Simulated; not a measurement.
The O3–H5 bond of CH2O2 (SMILES O=CO) is stretched (multiplicity 1, the rest rigid).
Geometry at rest (charge 0, multiplicity 1):
```
atom    x (Å)    y (Å)    z (Å)
----  -------  -------  -------
O     -0.6135   0.9760   0.1578
C     -0.3736  -0.1900   0.0351
O      0.8480  -0.7119  -0.1686
H     -1.1167  -0.9967   0.0714
H      1.4829   0.0235  -0.1960
```

Correlated levels freeze the cores.

The values were computed with Gaussian orbitals. Values without a source in brackets are computed.

Energies above the point at 0.972 Å (the B3LYP-D3(BJ) bond length), FIC-MRCISD+Q on CASSCF(4,3)/cc-pVTZ (kcal/mol): 5.97 at 0.875 Å; 4.95 at 1.069 Å; 119.19 at 3.110 Å.

Problem. Take the last value as the depth D of a Morse curve D(1 − e^(−a(R − R₀)))², fit a and R₀ to the two near points, and test it at 1.312 and 1.701 Å.

Solution. 
With D = 119.2, both near points (counted from the curve's value at 0.972 Å) are met by a = 2.22 Å⁻¹ and R₀ = 0.966 Å, so k = 2Da² = 1171 kcal/(mol Å²). The curve then gives 34.2 and 77.0 kcal/mol; the level itself gives 34.6 and 81.5, so Morse is off by -0.4 and -4.5.

Doubts at one or more of the structures used: active orbitals that take no part (FIC-MRCISD+Q on CASSCF(4,3)/cc-pVTZ).
